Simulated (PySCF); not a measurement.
Gas-phase reaction: 3 C2HF3 + 4 CH4 ⇌ 4 CH3CHF2 + CH2CHF

Method: PySCF energies (xtb for GFN2) plus ideal-gas RRHO corrections (1 bar). † marks an energy on the PBE0/def2-TZVP geometry and frequencies; other levels use their own. MP2 freezes the core. 6-31G* has spherical d functions here. All species are closed-shell singlets. B3LYP is the form with VWN-RPA correlation. MP2 isn't extrapolated to the basis-set limit; its ΔH°(298 K) is -379.8 kJ in def2-SVP and -384.1 kJ in def2-TZVPP. The harmonic model lacks anharmonicity and excited electronic states, which grow with temperature; levels with a mode under 35 cm⁻¹ are left out. Internal rotation in CH3CHF2 is treated as a harmonic vibration of one conformer, which makes the entropy rough.

| level | ΔE electronic, kJ | ΔH°(298 K), kJ | ΔS°(298 K), J/K | ΔG°(1200 K), kJ |
|---|---|---|---|---|
| B3LYP/6-31G* | -348 | -314 | -247 | -15 |
| GFN2-xTB | -338 | -318 | -240 | -32 |
| HF/6-31G* | -427 | -386 | -245 | -87 |
| HF/def2-TZVP† | -405 | -373 | -243 | -80 |
| M06-2X/def2-TZVP† | -399 | -366 | -243 | -73 |
| MP2/def2-TZVPP† | -417 | -384 | -243 | -91 |
| PBE/def2-SVP | -347 | -315 | -247 | -17 |
| PBE/def2-TZVP† | -346 | -313 | -243 | -20 |
| PBE0/def2-QZVP† | -386 | -353 | -243 | -60 |
ΔH° is lowest at HF/6-31G* and highest at PBE/def2-TZVP†. No reference value is set beside these.
